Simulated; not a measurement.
# CH2Cl2: levels of theory

The task, for CH2Cl2: compare levels of theory; the runs are batch in weak fields, harmonic vibrations, relaxing the atoms and batch of displaced points.

Computed with an electronic-structure code (DFT B3LYP, Gaussian basis def2-TZVPP, and further levels as typed in the inputs, unless a step's input says otherwise).

### Step 1. Starting point

Bond lengths: Cl1–C2 1.781 Å, C2–Cl3 1.781 Å, C2–H4 1.082 Å, C2–H5 1.082 Å. Angles: Cl1–C2–Cl3 113.1°, Cl1–C2–H4 108.0°, Cl1–C2–H5 108.0°, Cl3–C2–H4 108.0°, Cl3–C2–H5 108.0°, H4–C2–H5 111.8°.

As a file:

```xyz
5

Cl    1.5043    0.7933   -0.0854
C    -0.0035   -0.1499    0.0107
Cl   -1.4658    0.8660   -0.0328
H    -0.0002   -0.6914    0.9479
H    -0.0349   -0.8180   -0.8404
```

### Step 2. Batch in weak fields: CH2Cl2

It takes final geometries of earlier steps.

File input.yaml:

```yaml
hamiltonian:
  xc: { name: B3LYP }
batch:
  members: [f0p.yaml, f0m.yaml, f1p.yaml, f1m.yaml, f2p.yaml, f2m.yaml]
output:
  forces: true
scf:
  lower_state_search: "off"
# f0m.yaml, one of 6 members:
crystal:
  periodic: [false, false, false]
  atoms:
    - { symbol: Cl, position_ang: [1.504289, 0.79331039, -0.08537871] }
    - { symbol: C, position_ang: [-0.0034837, -0.14989583, 0.01067421] }
    - { symbol: Cl, position_ang: [-1.46576383, 0.86601086, -0.03281675] }
    - { symbol: H, position_ang: [-0.00015291, -0.69142828, 0.9478889] }
    - { symbol: H, position_ang: [-0.03489855, -0.81799714, -0.84037765] }
basis:
  gaussian:
    orbitals: def2-TZVPP
    point_charges:
      - { charge: 2.500062, position_ang: [59.999998, 0.0, -2.0e-06] }
      - { charge: -2.500062, position_ang: [-60.000002, 0.0, -2.0e-06] }
```

Started as:

```sh
dft run input.yaml --threads 4 --pin off --max-ram 14336MiB --backend cpu --events-out ev --progress --plain --runs-dir out
```

The log of the run (excerpt; [...] marks lines left out):

```text
Warning: RAYON_NUM_THREADS=4 ignored (pool sized by the plan → 4); use --threads N
[...]
Functional definition: B3LYP
[...]
Member 2: Total energy: -26116.88495834 eV, -959.7778195586 hartree
Member 2: Atom 0 at     1.504289     0.793310    -0.085379 Å, force    -0.001372    -0.003405     0.000108 eV/Å
Member 2: Atom 1 at    -0.003484    -0.149896     0.010674 Å, force    -0.000407     0.008702    -0.000338 eV/Å
Member 2: Atom 2 at    -1.465764     0.866011    -0.032817 Å, force     0.001725    -0.003673     0.000067 eV/Å
Member 2: Atom 3 at    -0.000153    -0.691428     0.947889 Å, force     0.000054    -0.000640     0.001370 eV/Å
Member 2: Atom 4 at    -0.034899    -0.817997    -0.840378 Å, force    -0.000000    -0.000982    -0.001208 eV/Å
Member 2: Dipole moment:    -0.008092    -0.337917     0.024475 e Å
Member 2: Checks for a lower state left out: stability, starts, cluster_reference, orbital_swaps, neighbouring_geometries, increment
Member 1: Total energy: -26116.89204781 eV, -959.7780800919 hartree
Member 1: Atom 0 at     1.504289     0.793310    -0.085379 Å, force     0.012949     0.005202    -0.000579 eV/Å
Member 1: Atom 1 at    -0.003484    -0.149896     0.010674 Å, force    -0.027438     0.001201     0.000457 eV/Å
Member 1: Atom 2 at    -1.465764     0.866011    -0.032817 Å, force     0.011461    -0.004984     0.000170 eV/Å
Member 1: Atom 3 at    -0.000153    -0.691428     0.947889 Å, force     0.001523    -0.000691     0.000238 eV/Å
[...]
Member 0: Checks for a lower state left out: stability, starts, cluster_reference, orbital_swaps, neighbouring_geometries, increment
Member 4: Total energy: -26116.89233510 eV, -959.7780906496 hartree
Member 4: Atom 0 at     1.504289     0.793310    -0.085379 Å, force     0.000826     0.000467    -0.002288 eV/Å
Member 4: Atom 1 at    -0.003484    -0.149896     0.010674 Å, force    -0.000365     0.000400     0.002933 eV/Å
Member 4: Atom 2 at    -1.465764     0.866011    -0.032817 Å, force    -0.000528     0.000375    -0.002254 eV/Å
Member 4: Atom 3 at    -0.000153    -0.691428     0.947889 Å, force     0.000059     0.000286     0.000967 eV/Å
Member 4: Atom 4 at    -0.034899    -0.817997    -0.840378 Å, force     0.000009    -0.001528     0.000647 eV/Å
Member 4: Dipole moment:    -0.008088    -0.344755     0.030215 e Å
Member 4: Checks for a lower state left out: stability, starts, cluster_reference, orbital_swaps, neighbouring_geometries, increment
Member 5: Total energy: -26116.89135082 eV, -959.7780544778 hartree
Member 5: Atom 0 at     1.504289     0.793310    -0.085379 Å, force     0.000166     0.000069     0.002222 eV/Å
Member 5: Atom 1 at    -0.003484    -0.149896     0.010674 Å, force     0.000522     0.001103    -0.002918 eV/Å
Member 5: Atom 2 at    -1.465764     0.866011    -0.032817 Å, force    -0.000587     0.000325     0.002220 eV/Å
Member 5: Atom 3 at    -0.000153    -0.691428     0.947889 Å, force    -0.000064    -0.001583    -0.000339 eV/Å
Member 5: Atom 4 at    -0.034899    -0.817997    -0.840378 Å, force    -0.000038     0.000085    -0.001190 eV/Å
Member 5: Dipole moment:    -0.007926    -0.344603     0.018887 e Å
Member 5: Checks for a lower state left out: stability, starts, cluster_reference, orbital_swaps, neighbouring_geometries, increment
```

Run time: 3.4 s. Hardware: 4 threads of Intel Xeon 6975P-C (Granite Rapids), shared host; peak memory 0.79 GiB.

### Step 3. Harmonic vibrations

It takes the final geometry of step 2.

File input.yaml:

```yaml
crystal:
  periodic: [false, false, false]
  atoms:
    - { symbol: Cl, position_ang: [1.504289, 0.79331039, -0.08537871] }
    - { symbol: C, position_ang: [-0.0034837, -0.14989583, 0.01067421] }
    - { symbol: Cl, position_ang: [-1.46576383, 0.86601086, -0.03281675] }
    - { symbol: H, position_ang: [-0.00015291, -0.69142828, 0.9478889] }
    - { symbol: H, position_ang: [-0.03489855, -0.81799714, -0.84037765] }
basis:
  gaussian: { orbitals: def2-TZVPP }
hamiltonian:
  xc: { name: B3LYP }
phonons: {}
```

Started as:

```sh
dft run input.yaml --threads 4 --pin off --max-ram 14336MiB --backend cpu --events-out ev --progress --plain --runs-dir out
```

The log of the run (excerpt; [...] marks lines left out):

```text
Warning: RAYON_NUM_THREADS=4 ignored (pool sized by the plan → 4); use --threads N
[...]
[... 1 set-up line as earlier in the session ...]
[...]
924 factors; their error is unknown
[...]
mean field -26116.89156424 eV, -959.7780623210 hartree, gradient 6.3e-5 eV, S^2 0.000000; 0 other end points of the search recorded, 0 dependent functions left out
[...]
reference -26116.89178636 eV, -959.7780704836 hartree; 21, 21 occupied and 122, 122 virtual orbitals, 924 factors
[...]
924 factors; their error is unknown
mean field -26116.89154074 eV, -959.7780614571 hartree, gradient 2.8e-6 eV, S^2 0.000000; 0 other end points of the search recorded, 0 dependent functions left out
[...]
reference -26116.89176286 eV, -959.7780696199 hartree; 21, 21 occupied and 122, 122 virtual orbitals, 924 factors
[...]
924 factors; their error is unknown
[...]
924 factors; their error is unknown
mean field -26116.89151263 eV, -959.7780604241 hartree, gradient 2.8e-6 eV, S^2 0.000000; 0 other end points of the search recorded, 0 dependent functions left out
[...]
reference -26116.89173473 eV, -959.7780685861 hartree; 21, 21 occupied and 122, 122 virtual orbitals, 924 factors
Total energy: -26116.89178636 eV, -959.7780704836 hartree
Atom 0 at     1.504289     0.793310    -0.085379 Å, force     0.000532     0.000294    -0.000031 eV/Å
Atom 1 at    -0.003484    -0.149896     0.010674 Å, force     0.000017     0.000736    -0.000052 eV/Å
Atom 2 at    -1.465764     0.866011    -0.032817 Å, force    -0.000518     0.000319    -0.000013 eV/Å
Atom 3 at    -0.000153    -0.691428     0.947889 Å, force    -0.000010    -0.000655     0.000326 eV/Å
Atom 4 at    -0.034899    -0.817997    -0.840378 Å, force    -0.000021    -0.000694    -0.000230 eV/Å
Dipole moment:    -0.008003    -0.344678     0.024551 e Å
Vibrations: 277.32 700.10 719.49 899.60 1172.37 1287.68 1463.47 3118.52 3195.21 cm⁻¹, zero-point energy 0.795592 eV
```

Run time: 5.5 s. Hardware: 4 threads of Intel Xeon 6975P-C (Granite Rapids), shared host; peak memory 0.31 GiB.

Harmonic frequencies from the force constants, with rigid motions projected out (i: imaginary):

| mode | cm⁻¹ | IR (km/mol) |
| --- | --- | --- |
| 1 | 279 | 0.4 |
| 2 | 702 | 12.6 |
| 3 | 721 | 147.9 |
| 4 | 900 | 1.7 |
| 5 | 1173 | 0.0 |
| 6 | 1288 | 41.3 |
| 7 | 1464 | 0.0 |
| 8 | 3119 | 7.6 |
| 9 | 3196 | 0.0 |

### Step 4. Relaxing the atoms: PBE0, Gaussian basis def2-TZVPP

File input.yaml:

```yaml
relax:
  f_tol: 0.001
  max_steps: 200
crystal:
  periodic: [false, false, false]
  atoms:
    - { symbol: Cl, position_ang: [1.47674, 0.81305, -0.08624] }
    - { symbol: C, position_ang: [-0.00343, -0.14759, 0.01051] }
    - { symbol: Cl, position_ang: [-1.43733, 0.88438, -0.03467] }
    - { symbol: H, position_ang: [-0.00068, -0.71185, 0.9463] }
    - { symbol: H, position_ang: [-0.03531, -0.83799, -0.83591] }
basis:
  gaussian: { orbitals: def2-TZVPP }
hamiltonian:
  xc: pbe0
```

Started as:

```sh
dft run input.yaml --threads 4 --pin off --max-ram 14336MiB --backend cpu --events-out ev --progress --plain --runs-dir out
```

The log of the run (excerpt; [...] marks lines left out):

```text
Warning: RAYON_NUM_THREADS=4 ignored (pool sized by the plan → 4); use --threads N
[...]
Functional definition: PBE0
[...]
948 factors; their error is unknown
[...]
mean field -26106.50811767 eV, -959.3964776978 hartree, gradient 9.8e-6 eV, S^2 0.000000; 0 other end points of the search recorded, 0 dependent functions left out
[...]
reference -26106.50814051 eV, -959.3964785369 hartree; 21, 21 occupied and 122, 122 virtual orbitals, 948 factors
relax step   1: F+E_penalty+E_count = -26106.50811767 eV  Δ(F+E_penalty+E_count) = +0.000e0 eV  max|allowed force component| = 2.675e-1 eV/Å  Δτ_max = 0.0000 Å  (27 SCF iters, accepted)
[...]
relax step   4: F+E_penalty+E_count = -26106.51703015 eV  Δ(F+E_penalty+E_count) = -1.869e-6 eV  max|allowed force component| = 2.365e-3 eV/Å  Δτ_max = 0.0002 Å  (31 SCF iters, accepted)
[...]
relax step   5: F+E_penalty+E_count = -26106.51703029 eV  Δ(F+E_penalty+E_count) = -1.429e-7 eV  max|allowed force component| = 2.876e-4 eV/Å  Δτ_max = 0.0001 Å  (31 SCF iters, accepted)
948 factors; their error is unknown
[...]
mean field -26106.51703029 eV, -959.3968052304 hartree, gradient 1.9e-5 eV, S^2 0.000000; 1 other end points of the search recorded, 0 dependent functions left out
[...]
reference -26106.51705309 eV, -959.3968060681 hartree; 21, 21 occupied and 122, 122 virtual orbitals, 948 factors
Total energy: -26106.51705309 eV, -959.3968060681 hartree
Atom 0 at     1.487675     0.790429    -0.084852 Å, force    -0.000288    -0.000157     0.000017 eV/Å
Atom 1 at    -0.003356    -0.144388     0.010282 Å, force     0.000006     0.000244    -0.000017 eV/Å
Atom 2 at    -1.449302     0.862320    -0.032875 Å, force     0.000280    -0.000171     0.000007 eV/Å
Atom 3 at    -0.000148    -0.690924     0.947459 Å, force    -0.000003     0.000026    -0.000227 eV/Å
Atom 4 at    -0.034879    -0.817438    -0.840023 Å, force     0.000005     0.000058     0.000221 eV/Å
Dipole moment:    -0.007933    -0.341685     0.024338 e Å
```

It took 4 s on 4 threads of Intel Xeon 6975P-C (Granite Rapids), shared host; peak memory 0.31 GiB.

Relaxation path:

```csv
step,E - E(step 1) (eV),largest force component (eV/Å)
1,0.0000,0.2675
2,-0.0083,0.0948
3,-0.0089,0.0130
4,-0.0089,0.0024
5,-0.0089,0.0003
```

Step 1 is the start.

Before: Bond lengths: Cl1–C2 1.767 Å, C2–Cl3 1.767 Å, C2–H4 1.093 Å, C2–H5 1.093 Å. Angles: Cl1–C2–Cl3 111.1°, Cl1–C2–H4 109.0°, Cl1–C2–H5 109.0°, Cl3–C2–H4 109.0°, Cl3–C2–H5 109.0°, H4–C2–H5 109.7°.

After: Bond lengths: Cl1–C2 1.762 Å, C2–Cl3 1.762 Å, C2–H4 1.085 Å, C2–H5 1.085 Å. Angles: Cl1–C2–Cl3 112.9°, Cl1–C2–H4 108.1°, Cl1–C2–H5 108.1°, Cl3–C2–H4 108.1°, Cl3–C2–H5 108.1°, H4–C2–H5 111.4°.

### Step 5. Batch in weak fields

It takes final geometries of earlier steps.

File input.yaml:

```yaml
hamiltonian:
  xc: pbe0
batch:
  members: [f0p.yaml, f0m.yaml, f1p.yaml, f1m.yaml, f2p.yaml, f2m.yaml]
output:
  forces: true
scf:
  lower_state_search: "off"
# f0m.yaml, one of 6 members:
crystal:
  periodic: [false, false, false]
  atoms:
    - { symbol: Cl, position_ang: [1.4876749, 0.79042936, -0.08485198] }
    - { symbol: C, position_ang: [-0.00335574, -0.14438805, 0.01028188] }
    - { symbol: Cl, position_ang: [-1.44930249, 0.86232036, -0.03287537] }
    - { symbol: H, position_ang: [-0.00014812, -0.69092415, 0.94745898] }
    - { symbol: H, position_ang: [-0.03487854, -0.81743753, -0.8400235] }
basis:
  gaussian:
    orbitals: def2-TZVPP
    point_charges:
      - { charge: 2.500062, position_ang: [59.999998, 0.0, -2.0e-06] }
      - { charge: -2.500062, position_ang: [-60.000002, 0.0, -2.0e-06] }
```

Started as:

```sh
dft run input.yaml --threads 4 --pin off --max-ram 14336MiB --backend cpu --events-out ev --progress --plain --runs-dir out
```

The log of the run (excerpt; [...] marks lines left out):

```text
Warning: RAYON_NUM_THREADS=4 ignored (pool sized by the plan → 4); use --threads N
[...]
[... 1 set-up line as earlier in the session ...]
[...]
Member 3: Total energy: -26106.52395595 eV, -959.3970597438 hartree
Member 3: Atom 0 at     1.487675     0.790429    -0.084852 Å, force     0.001545     0.003500    -0.000125 eV/Å
Member 3: Atom 1 at    -0.003356    -0.144388     0.010282 Å, force     0.000547    -0.007471     0.000397 eV/Å
Member 3: Atom 2 at    -1.449302     0.862320    -0.032875 Å, force    -0.002038     0.003896    -0.000083 eV/Å
Member 3: Atom 3 at    -0.000148    -0.690924     0.947459 Å, force    -0.000052    -0.000095    -0.001360 eV/Å
Member 3: Atom 4 at    -0.034879    -0.817438    -0.840024 Å, force    -0.000001     0.000167     0.001171 eV/Å
Member 3: Dipole moment:    -0.007857    -0.348386     0.024412 e Å
[...]
Member 4: Atom 4 at    -0.034879    -0.817438    -0.840024 Å, force     0.000034    -0.000757     0.001175 eV/Å
Member 4: Dipole moment:    -0.008014    -0.341758     0.029974 e Å
Member 4: Checks for a lower state left out: stability, starts, cluster_reference, orbital_swaps, neighbouring_geometries, increment
Member 5: Total energy: -26106.51662149 eV, -959.3967902073 hartree
Member 5: Atom 0 at     1.487675     0.790429    -0.084852 Å, force    -0.000652    -0.000385     0.002229 eV/Å
Member 5: Atom 1 at    -0.003356    -0.144388     0.010282 Å, force     0.000507     0.000613    -0.002651 eV/Å
Member 5: Atom 2 at    -1.449302     0.862320    -0.032875 Å, force     0.000211    -0.000168     0.002198 eV/Å
Member 5: Atom 3 at    -0.000148    -0.690924     0.947459 Å, force    -0.000055    -0.000878    -0.000966 eV/Å
Member 5: Atom 4 at    -0.034879    -0.817438    -0.840024 Å, force    -0.000011     0.000817    -0.000816 eV/Å
Member 5: Dipole moment:    -0.007860    -0.341610     0.018701 e Å
Member 5: Checks for a lower state left out: stability, starts, cluster_reference, orbital_swaps, neighbouring_geometries, increment
```

It took 3.1 s on 4 threads of Intel Xeon 6975P-C (Granite Rapids), shared host; peak memory 0.81 GiB.

### Step 6. Harmonic vibrations

It takes the final geometry of step 5.

File input.yaml:

```yaml
crystal:
  periodic: [false, false, false]
  atoms:
    - { symbol: Cl, position_ang: [1.4876749, 0.79042936, -0.08485198] }
    - { symbol: C, position_ang: [-0.00335574, -0.14438805, 0.01028188] }
    - { symbol: Cl, position_ang: [-1.44930249, 0.86232036, -0.03287537] }
    - { symbol: H, position_ang: [-0.00014812, -0.69092415, 0.94745898] }
    - { symbol: H, position_ang: [-0.03487854, -0.81743753, -0.8400235] }
basis:
  gaussian: { orbitals: def2-TZVPP }
hamiltonian:
  xc: pbe0
phonons: {}
```

Started as:

```sh
dft run input.yaml --threads 4 --pin off --max-ram 14336MiB --backend cpu --events-out ev --progress --plain --runs-dir out
```

The log of the run (excerpt; [...] marks lines left out):

```text
Warning: RAYON_NUM_THREADS=4 ignored (pool sized by the plan → 4); use --threads N
[...]
[... 1 set-up line as earlier in the session ...]
[...]
948 factors; their error is unknown
[...]
mean field -26106.51703029 eV, -959.3968052304 hartree, gradient 9.9e-6 eV, S^2 0.000000; 0 other end points of the search recorded, 0 dependent functions left out
[...]
reference -26106.51705309 eV, -959.3968060681 hartree; 21, 21 occupied and 122, 122 virtual orbitals, 948 factors
[...]
948 factors; their error is unknown
[...]
mean field -26106.51700345 eV, -959.3968042438 hartree, gradient 2.4e-6 eV, S^2 0.000000; 0 other end points of the search recorded, 0 dependent functions left out
[...]
reference -26106.51702624 eV, -959.3968050816 hartree; 21, 21 occupied and 122, 122 virtual orbitals, 948 factors
[...]
948 factors; their error is unknown
[...]
948 factors; their error is unknown
mean field -26106.51697961 eV, -959.3968033680 hartree, gradient 2.4e-6 eV, S^2 0.000000; 0 other end points of the search recorded, 0 dependent functions left out
[...]
reference -26106.51700241 eV, -959.3968042057 hartree; 21, 21 occupied and 122, 122 virtual orbitals, 948 factors
Total energy: -26106.51705309 eV, -959.3968060681 hartree
Atom 0 at     1.487675     0.790429    -0.084852 Å, force    -0.000287    -0.000157     0.000017 eV/Å
Atom 1 at    -0.003356    -0.144388     0.010282 Å, force     0.000006     0.000244    -0.000017 eV/Å
Atom 2 at    -1.449302     0.862320    -0.032875 Å, force     0.000280    -0.000171     0.000007 eV/Å
Atom 3 at    -0.000148    -0.690924     0.947459 Å, force    -0.000003     0.000026    -0.000227 eV/Å
Atom 4 at    -0.034879    -0.817438    -0.840024 Å, force     0.000005     0.000058     0.000221 eV/Å
Dipole moment:    -0.007933    -0.341685     0.024338 e Å
Vibrations: 284.35 731.79 771.77 903.39 1179.03 1287.69 1460.16 3128.00 3205.07 cm⁻¹, zero-point energy 0.802874 eV
```

Wall time 5.6 s (4 threads of Intel Xeon 6975P-C (Granite Rapids), shared host); peak memory 0.31 GiB.

Harmonic frequencies from the force constants, with rigid motions projected out (i: imaginary):

| mode | cm⁻¹ | IR (km/mol) |
| --- | --- | --- |
| 1 | 286 | 0.5 |
| 2 | 733 | 12.3 |
| 3 | 773 | 139.4 |
| 4 | 904 | 1.8 |
| 5 | 1179 | 0.0 |
| 6 | 1288 | 37.9 |
| 7 | 1460 | 0.2 |
| 8 | 3128 | 7.3 |
| 9 | 3205 | 0.0 |

### Step 7. Batch of displaced points

It takes final geometries of earlier steps.

File input.yaml:

```yaml
basis:
  gaussian: { orbitals: def2-TZVPP }
hamiltonian:
  xc: pbe0
batch:
  members: [po.yaml, p0_1.yaml, p0_m1.yaml, p0_2.yaml, p0_m2.yaml, p1_1.yaml, ...]
output:
  forces: true
scf:
  lower_state_search: "off"
# p0_1.yaml, one of 181 members:
crystal:
  periodic: [false, false, false]
  atoms:
    - { symbol: Cl, position_ang: [1.4764235, 0.79269848, -0.08479397] }
    - { symbol: C, position_ang: [-0.00358694, -0.15434573, 0.01099115] }
    - { symbol: Cl, position_ang: [-1.43795856, 0.8640364, -0.03321724] }
    - { symbol: H, position_ang: [-0.00037212, -0.70076164, 0.9484096] }
    - { symbol: H, position_ang: [-0.0351122, -0.82731021, -0.83957021] }
```

Started as:

```sh
dft run input.yaml --threads 4 --pin off --max-ram 14336MiB --backend cpu --events-out ev --progress --plain --runs-dir out
```

The log of the run (excerpt; [...] marks lines left out):

```text
Warning: RAYON_NUM_THREADS=4 ignored (pool sized by the plan → 4); use --threads N
[...]
[... 1 set-up line as earlier in the session ...]
[...]
Member 175: Atom 1 at    -0.003334    -0.141231     0.007160 Å, force     0.018596    -0.173093     1.290213 eV/Å
Member 175: Atom 2 at    -1.449435     0.862469    -0.032878 Å, force     0.036507    -0.041999    -0.005936 eV/Å
Member 175: Atom 3 at    -0.001017    -0.727431     0.948881 Å, force     0.005540     0.582590    -0.492800 eV/Å
Member 175: Atom 4 at    -0.034513    -0.828617    -0.803928 Å, force    -0.021938    -0.327340    -0.786871 eV/Å
Member 175: Dipole moment:    -0.007946    -0.342034     0.024077 e Å
Member 175: Checks for a lower state left out: stability, starts, cluster_reference, orbital_swaps, neighbouring_geometries, increment
Member 176: Total energy: -26106.49086667 eV, -959.3958437352 hartree
[...]
Member 179: Dipole moment:    -0.007865    -0.338576     0.023871 e Å
Member 179: Checks for a lower state left out: stability, starts, cluster_reference, orbital_swaps, neighbouring_geometries, increment
Member 180: Total energy: -26106.47841033 eV, -959.3953859730 hartree
Member 180: Atom 0 at     1.487672     0.790434    -0.084847 Å, force     0.002007    -0.008207    -0.007217 eV/Å
Member 180: Atom 1 at    -0.003457    -0.146547     0.007539 Å, force     0.051628     1.079670     1.423889 eV/Å
Member 180: Atom 2 at    -1.449299     0.862325    -0.032870 Å, force    -0.002660    -0.008093    -0.007134 eV/Å
Member 180: Atom 3 at    -0.000166    -0.690897     0.946425 Å, force     0.000479     0.016809     0.003819 eV/Å
Member 180: Atom 4 at    -0.033668    -0.792103    -0.806675 Å, force    -0.051454    -1.080179    -1.413357 eV/Å
Member 180: Dipole moment:    -0.007977    -0.343913     0.024943 e Å
Member 180: Checks for a lower state left out: stability, starts, cluster_reference, orbital_swaps, neighbouring_geometries, increment
```

It took 71 s on 4 threads of Intel Xeon 6975P-C (Granite Rapids), shared host; peak memory 0.9 GiB.

(Part 1 of 2 ends here.)
